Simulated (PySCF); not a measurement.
# cyclobutene: removing and adding an electron

Parent: `C1=CCC1` (C4H6). Optimised structure (Å), atoms numbered from 1:
```
C     1.0975    0.3175   -0.0773
C     0.0319    1.1225   -0.2206
C    -0.9703    0.0158    0.0035
C     0.2664   -0.9186    0.1693
H     2.1780    0.4835   -0.1213
H    -0.0824    2.1912   -0.4251
H    -1.6022    0.1142    0.9021
H    -1.6221   -0.2236   -0.8534
H     0.3520   -1.7145   -0.5894
H     0.3717   -1.3782    1.1663
```

These are calculated values, ωB97X-D3(BJ)/ma-def2-TZVP in PySCF (grid level 2) at geometries from PBE0-D3(BJ)/ma-def2-SVP. ωB97X-D3(BJ) is ωB97X-V with D3(BJ) in place of VV10. Thermal corrections: PBE0-D3(BJ)/ma-def2-SVP frequencies, unscaled, ideal gas at 298.15 K and 1 bar, quasi-RRHO entropy.

Frontier levels of the parent: HOMO -9.52 eV, LUMO 1.41 eV.

Oxidation to the radical cation:
| Quantity | Value |
| --- | --- |
| Vertical ionisation energy (electronic) | 9.47 eV |
| Adiabatic ionisation energy (with zero-point energy) | 9.19 eV |
| Adiabatic, electronic part | 9.28 eV |
| Vertical gap at the product's structure | 8.98 eV |
| Inner reorganisation energy (four-point) | 488 meV |
| Relaxation of product / of parent | 190 / 298 meV |
| ⟨S²⟩ of the product | 0.752 |
| Largest spin populations | C1 0.46, C2 0.46 |
| Largest changes of atomic charge | C1 0.26, C2 0.26, H (on C2) 0.09, H (on C1) 0.09 |
| Distances that move most (Å) | C1–C2 1.343 → 1.424; C1–C4 1.510 → 1.477; C2–C3 1.510 → 1.477; C3–H 1.103 → 1.108 |
| Potential in water | 6.59 V absolute, 2.07 V against Fc+/Fc computed at 4.52 V (solvation -5 → -253 kJ/mol) |

Vertical electron affinity to the radical anion: -1.33 eV. The extra electron is not bound at this structure, the number hangs on the basis, and the ion was not relaxed.

Solvents are IEF-PCM continua (electrostatics only, gas-phase structures); absolute potentials refer to an electron at rest in vacuum. Fc+/Fc in water, 4.52 V, is ωB97X-D3(BJ)/ma-def2-TZVP on PBE0-D3(BJ)/def2-SVP structures with GFN2-xTB thermal terms. Benchmark calculations put it near 5.0 V in acetonitrile and DMSO, so it is about 0.5 V low, and the value against it can read up to that much too high.

Measured values (NIST Chemistry WebBook, evaluated or the median of agreeing entries): adiabatic ionisation energy 9.43 eV (computed 9.19, difference -0.24).

Hardware: 1 thread of AMD EPYC 7R43 64-Core, shared with other jobs. Command: `OMP_NUM_THREADS=1 python redox_run.py task.json out`. Structures, frequencies and single points: 7.7 min.
